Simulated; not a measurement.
# Nudged elastic band run: C3H3F2N

Input file:

```yaml
crystal:
  periodic: [false, false, false]
  atoms:
    - { symbol: "N", position_ang: [-0.006009, -1.417208, 1.188973] }
    - { symbol: C, position_ang: [0.659846, -0.57385, 0.229536] }
    - { symbol: C, position_ang: [0.151347, 0.503086, -0.328768] }
    - { symbol: C, position_ang: [-0.343663, 1.588488, -0.881888] }
    - { symbol: F, position_ang: [-0.340913, 2.837928, -0.314798] }
    - { symbol: F, position_ang: [-0.942179, 1.640095, -2.116195] }
    - { symbol: H, position_ang: [0.245247, -2.422232, 1.031091] }
    - { symbol: H, position_ang: [-1.045179, -1.324897, 1.101494] }
    - { symbol: H, position_ang: [1.710105, -0.877709, 0.073453] }
basis:
  gaussian: { orbitals: STO-3G }
hamiltonian:
  xc: pbe0
  dispersion: d4
neb:
  order_check: false
  images: 5
  f_tol: 0.03
  max_iterations: 60
  final_atoms:
    - { symbol: "N", position_ang: [0.32992787, -1.41195065, 0.87008335] }
    - { symbol: C, position_ang: [1.04279124, -0.44157686, -0.40833377] }
    - { symbol: C, position_ang: [0.18699478, 0.54764865, -0.56342155] }
    - { symbol: C, position_ang: [-0.44017754, 1.64232595, -0.96974417] }
    - { symbol: F, position_ang: [-0.27164781, 2.90031105, -0.43957918] }
    - { symbol: F, position_ang: [-1.38517948, 1.69498699, -1.9676013] }
    - { symbol: H, position_ang: [0.2005433, -2.39342658, 0.51406251] }
    - { symbol: H, position_ang: [-0.59340214, -1.10677969, 1.28493544] }
    - { symbol: H, position_ang: [1.01875179, -1.47783786, 1.66249666] }
  initial_path:
    images:
      - { positions_ang: [[-0.006009, -1.417208, 1.188973], [0.659846, -0.57385, 0.229536], [0.151347, 0.503086, -0.328768], [-0.343663, 1.588488, -0.881888], [-0.340913, 2.837928, -0.314798], [-0.942179, 1.640095, -2.116195], [0.245247, -2.422232, 1.031091], [-1.045179, -1.324897, 1.101494], [1.710105, -0.877709, 0.073453]] }
      - { positions_ang: [[0.02298754, -1.42852566, 1.0629614], [0.68909498, -0.53082837, 0.20718166], [0.14552921, 0.53450185, -0.33941637], [-0.33864715, 1.60845246, -0.88356646], [-0.11817067, 2.80343967, -0.59638877], [-1.20006961, 1.63567816, -1.80226728], [0.33349348, -2.3865904, 0.96200934], [-0.99960854, -1.36289951, 0.90618372], [1.55399276, -0.91952719, 0.46620076]] }
      - { positions_ang: [[0.05198408, -1.43984333, 0.9369498], [0.71834397, -0.48780675, 0.18482732], [0.13971142, 0.56591769, -0.35006475], [-0.3336313, 1.62841692, -0.88524491], [0.10457166, 2.76895134, -0.87797954], [-1.45796023, 1.63126133, -1.48833956], [0.42173996, -2.3509488, 0.89292768], [-0.95403808, -1.40090202, 0.71087344], [1.39788053, -0.96134538, 0.85894852]] }
      - { positions_ang: [[0.08098062, -1.45116099, 0.8109382], [0.74759295, -0.44478512, 0.16247298], [0.13389362, 0.59733354, -0.36071312], [-0.32861545, 1.64838137, -0.88692337], [0.32731399, 2.73446301, -1.15957031], [-1.71585084, 1.62684449, -1.17441185], [0.50998644, -2.31530719, 0.82384603], [-0.90846762, -1.43890453, 0.51556316], [1.24176829, -1.00316357, 1.25169628]] }
      - { positions_ang: [[0.16396303, -1.43809088, 0.83065325], [0.84599238, -0.4437157, -0.02779594], [0.15159401, 0.58077191, -0.4282826], [-0.36580281, 1.6463629, -0.9145303], [0.12766005, 2.78974569, -0.91957326], [-1.60562705, 1.64955865, -1.43880833], [0.40683872, -2.34134699, 0.72058486], [-0.80344579, -1.32819625, 0.77202059], [1.16742945, -1.16138833, 1.38862974]] }
      - { positions_ang: [[0.24694545, -1.42502077, 0.8503683], [0.94439181, -0.44264628, -0.21806485], [0.1692944, 0.56421028, -0.49585208], [-0.40299017, 1.64434443, -0.94213724], [-0.07199388, 2.84502837, -0.67957622], [-1.49540326, 1.67227282, -1.70320482], [0.30369101, -2.36738679, 0.61732368], [-0.69842397, -1.21748797, 1.02847801], [1.09309062, -1.3196131, 1.5255632]] }
      - { positions_ang: [[0.32992787, -1.41195065, 0.87008335], [1.04279124, -0.44157686, -0.40833377], [0.18699478, 0.54764865, -0.56342155], [-0.44017754, 1.64232595, -0.96974417], [-0.27164781, 2.90031105, -0.43957918], [-1.38517948, 1.69498699, -1.9676013], [0.2005433, -2.39342658, 0.51406251], [-0.59340214, -1.10677969, 1.28493544], [1.01875179, -1.47783786, 1.66249666]] }
```

Command:

```bash
$ dft run input.yaml --threads 1 --pin off --max-ram 2048MiB --backend cpu --events-out ev --progress --plain --runs-dir out
```

Output, in part (warnings, iteration lines, the closing report on the highest movable image, with atoms numbered from 0):

```
NEB end point (image 0): max|allowed force component| = 1.499e-2 eV/Å (the criterion of neb.relax_end_points is 1.000e-2)
NEB end point (image 6): max|allowed force component| = 6.745e-3 eV/Å (the criterion of neb.relax_end_points is 1.000e-2)
NEB iter   1: max|band force component| = 1.093e1 eV/Å  barrier→ = 7.7223 eV  barrier← = 4.6702 eV  Δτ_max = 0.1959 Å  (178 SCF iters)
NEB iter   2: max|band force component| = 3.486e0 eV/Å  barrier→ = 5.5718 eV  barrier← = 2.5198 eV  Δτ_max = 0.1980 Å  (166 SCF iters)
NEB iter   3: max|band force component| = 2.245e0 eV/Å  barrier→ = 5.1171 eV  barrier← = 2.0650 eV  Δτ_max = 0.2000 Å  (169 SCF iters)
NEB iter   4: max|band force component| = 2.835e0 eV/Å  barrier→ = 5.1431 eV  barrier← = 2.0910 eV  Δτ_max = 0.1002 Å  (157 SCF iters)
NEB iter   5: max|band force component| = 2.032e0 eV/Å  barrier→ = 5.0708 eV  barrier← = 2.0187 eV  Δτ_max = 0.0980 Å  (140 SCF iters)
NEB iter   6: max|band force component| = 1.767e0 eV/Å  barrier→ = 5.0368 eV  barrier← = 1.9848 eV  Δτ_max = 0.1974 Å  (140 SCF iters)
NEB iter   7: max|band force component| = 2.171e0 eV/Å  barrier→ = 5.1798 eV  barrier← = 2.1277 eV  Δτ_max = 0.1976 Å  (162 SCF iters)
NEB iter   8: max|band force component| = 1.893e0 eV/Å  barrier→ = 4.7276 eV  barrier← = 1.6755 eV  Δτ_max = 0.2000 Å  (160 SCF iters)
NEB iter   9: max|band force component| = 1.839e0 eV/Å  barrier→ = 3.6625 eV  barrier← = 0.6104 eV  Δτ_max = 0.1927 Å  (141 SCF iters)
NEB iter  10: max|band force component| = 1.785e0 eV/Å  barrier→ = 3.6518 eV  barrier← = 0.5997 eV  Δτ_max = 0.1668 Å  (144 SCF iters)
NEB iter  11: max|band force component| = 1.799e0 eV/Å  barrier→ = 3.9424 eV  barrier← = 0.8903 eV  Δτ_max = 0.2000 Å  (143 SCF iters)
NEB iter  12: max|band force component| = 1.787e0 eV/Å  barrier→ = 4.3563 eV  barrier← = 1.3042 eV  Δτ_max = 0.1966 Å  (155 SCF iters)
NEB iter  13: max|band force component| = 2.910e0 eV/Å  barrier→ = 4.5816 eV  barrier← = 1.5295 eV  Δτ_max = 0.1008 Å  (163 SCF iters)
NEB iter  14: max|band force component| = 1.107e0 eV/Å  barrier→ = 4.3809 eV  barrier← = 1.3288 eV  Δτ_max = 0.2000 Å  (135 SCF iters)
NEB iter  15: max|band force component| = 3.758e0 eV/Å  barrier→ = 4.3771 eV  barrier← = 1.3250 eV  Δτ_max = 0.0996 Å  (156 SCF iters)
NEB iter  16: max|band force component| = 1.553e0 eV/Å  barrier→ = 3.9814 eV  barrier← = 0.9293 eV  Δτ_max = 0.1979 Å  (139 SCF iters)
NEB iter  17: max|band force component| = 1.886e0 eV/Å  barrier→ = 4.1609 eV  barrier← = 1.1088 eV  Δτ_max = 0.1021 Å  (140 SCF iters)
NEB iter  18: max|band force component| = 1.259e0 eV/Å  barrier→ = 3.8737 eV  barrier← = 0.8216 eV  Δτ_max = 0.0994 Å  (139 SCF iters)
NEB iter  19: max|band force component| = 1.121e0 eV/Å  barrier→ = 3.8970 eV  barrier← = 0.8449 eV  Δτ_max = 0.1026 Å  (135 SCF iters)
NEB iter  20: max|band force component| = 2.713e0 eV/Å  barrier→ = 3.9935 eV  barrier← = 0.9414 eV  Δτ_max = 0.0500 Å  (142 SCF iters)
NEB iter  21: max|band force component| = 9.341e-1 eV/Å  barrier→ = 3.9290 eV  barrier← = 0.8769 eV  Δτ_max = 0.0499 Å  (135 SCF iters)
NEB iter  22: max|band force component| = 6.215e-1 eV/Å  barrier→ = 3.9331 eV  barrier← = 0.8810 eV  Δτ_max = 0.0402 Å  (140 SCF iters)
NEB iter  23: max|band force component| = 1.623e0 eV/Å  barrier→ = 3.9062 eV  barrier← = 0.8541 eV  CI = image 4  Δτ_max = 0.1002 Å  (142 SCF iters)
NEB iter  24: max|band force component| = 1.453e0 eV/Å  barrier→ = 4.1443 eV  barrier← = 1.0922 eV  CI = image 4  Δτ_max = 0.2000 Å  (138 SCF iters)
NEB iter  25: max|band force component| = 1.656e0 eV/Å  barrier→ = 4.2772 eV  barrier← = 1.2251 eV  CI = image 4  Δτ_max = 0.0918 Å  (150 SCF iters)
NEB iter  26: max|band force component| = 5.278e-1 eV/Å  barrier→ = 4.2559 eV  barrier← = 1.2038 eV  CI = image 4  Δτ_max = 0.0374 Å  (138 SCF iters)
NEB iter  27: max|band force component| = 4.141e-1 eV/Å  barrier→ = 4.2556 eV  barrier← = 1.2035 eV  CI = image 4  Δτ_max = 0.0189 Å  (142 SCF iters)
NEB iter  28: max|band force component| = 2.052e-1 eV/Å  barrier→ = 4.2565 eV  barrier← = 1.2044 eV  CI = image 4  Δτ_max = 0.0184 Å  (141 SCF iters)
NEB iter  29: max|band force component| = 1.799e-1 eV/Å  barrier→ = 4.2538 eV  barrier← = 1.2018 eV  CI = image 4  Δτ_max = 0.0188 Å  (146 SCF iters)
NEB iter  30: max|band force component| = 1.653e-1 eV/Å  barrier→ = 4.2517 eV  barrier← = 1.1996 eV  CI = image 4  Δτ_max = 0.0358 Å  (148 SCF iters)
NEB iter  31: max|band force component| = 1.395e-1 eV/Å  barrier→ = 4.2470 eV  barrier← = 1.1949 eV  CI = image 4  Δτ_max = 0.0362 Å  (143 SCF iters)
NEB iter  32: max|band force component| = 1.143e-1 eV/Å  barrier→ = 4.2434 eV  barrier← = 1.1913 eV  CI = image 4  Δτ_max = 0.0376 Å  (142 SCF iters)
NEB iter  33: max|band force component| = 1.010e-1 eV/Å  barrier→ = 4.2405 eV  barrier← = 1.1884 eV  CI = image 4  Δτ_max = 0.0376 Å  (141 SCF iters)
NEB iter  34: max|band force component| = 7.368e-2 eV/Å  barrier→ = 4.2377 eV  barrier← = 1.1856 eV  CI = image 4  Δτ_max = 0.0377 Å  (144 SCF iters)
NEB iter  35: max|band force component| = 6.437e-2 eV/Å  barrier→ = 4.2356 eV  barrier← = 1.1835 eV  CI = image 4  Δτ_max = 0.0376 Å  (142 SCF iters)
NEB iter  36: max|band force component| = 3.755e-1 eV/Å  barrier→ = 4.2351 eV  barrier← = 1.1830 eV  CI = image 4  Δτ_max = 0.0189 Å  (139 SCF iters)
NEB iter  37: max|band force component| = 1.857e-1 eV/Å  barrier→ = 4.2337 eV  barrier← = 1.1817 eV  CI = image 4  Δτ_max = 0.0189 Å  (141 SCF iters)
NEB iter  38: max|band force component| = 4.955e-2 eV/Å  barrier→ = 4.2329 eV  barrier← = 1.1808 eV  CI = image 4  Δτ_max = 0.0376 Å  (144 SCF iters)
NEB iter  39: max|band force component| = 6.427e-2 eV/Å  barrier→ = 4.2325 eV  barrier← = 1.1804 eV  CI = image 4  Δτ_max = 0.0187 Å  (139 SCF iters)
NEB iter  40: max|band force component| = 3.763e-2 eV/Å  barrier→ = 4.2323 eV  barrier← = 1.1802 eV  CI = image 4  Δτ_max = 0.0101 Å  (135 SCF iters)
NEB iter  41: max|band force component| = 2.200e-2 eV/Å  barrier→ = 4.2320 eV  barrier← = 1.1799 eV  CI = image 4  Δτ_max = 0.0000 Å  (262 SCF iters)
Total energy: -9930.39858735 eV, -364.9354170192 hartree
Atom 0 at     0.204722    -1.501094     1.012312 Å, force    -0.000297    -0.015029    -0.003049 eV/Å
Atom 1 at     0.933981    -0.430019    -0.086876 Å, force     0.006272     0.019671     0.012371 eV/Å
Atom 2 at     0.196140     0.561879    -0.482379 Å, force     0.001607    -0.009180    -0.008078 eV/Å
Atom 3 at    -0.412525     1.621570    -1.001638 Å, force    -0.001876     0.004331    -0.000647 eV/Å
Atom 4 at    -0.491144     2.851779    -0.400961 Å, force    -0.001151    -0.002372    -0.001002 eV/Å
Atom 5 at    -1.068377     1.638616    -2.205425 Å, force     0.001011    -0.000685     0.000695 eV/Å
Atom 6 at    -0.245593    -2.321288     0.546621 Å, force    -0.006238     0.003126     0.002987 eV/Å
Atom 7 at    -0.386550    -1.121276     1.790680 Å, force     0.008233     0.002083     0.000271 eV/Å
Atom 8 at     1.357947    -1.346465     0.810564 Å, force    -0.007561    -0.001945    -0.003548 eV/Å
Dipole moment:    -0.259392    -0.468843     0.417436 e Å
```

The run converged. Neighbouring images differ by up to 1.9 eV, so the band resolves the path poorly. A vibrational analysis at the climbing image gives one clearly imaginary mode, 1448i cm⁻¹: a first-order saddle point. The orbitals stay closed-shell, which can raise the energy where a bond breaks towards radicals; this wasn't checked here. Limits of this set-up: minimal basis.

Final band (atoms are numbered from 1 in the order of the input):

```json
{"image": "0", "path coordinate (Å)": "0.00", "energy (eV)": "0.00", "C2–H9 (Å)": "1.10", "N1–H9 (Å)": "2.12"}
{"image": "1", "path coordinate (Å)": "0.53", "energy (eV)": "0.07", "C2–H9 (Å)": "1.10", "N1–H9 (Å)": "2.12"}
{"image": "2", "path coordinate (Å)": "1.06", "energy (eV)": "0.45", "C2–H9 (Å)": "1.10", "N1–H9 (Å)": "2.01"}
{"image": "3", "path coordinate (Å)": "1.59", "energy (eV)": "2.39", "C2–H9 (Å)": "1.11", "N1–H9 (Å)": "1.61"}
{"image": "4", "path coordinate (Å)": "2.12", "energy (eV)": "4.23", "C2–H9 (Å)": "1.35", "N1–H9 (Å)": "1.18"}
{"image": "5", "path coordinate (Å)": "2.96", "energy (eV)": "3.11", "C2–H9 (Å)": "2.20", "N1–H9 (Å)": "1.05"}
{"image": "6", "path coordinate (Å)": "3.80", "energy (eV)": "3.05", "C2–H9 (Å)": "2.32", "N1–H9 (Å)": "1.05"}
```

The run took 5.9 min on 1 thread of Arm Neoverse V1 (shared host), peak memory 0.097 GiB.
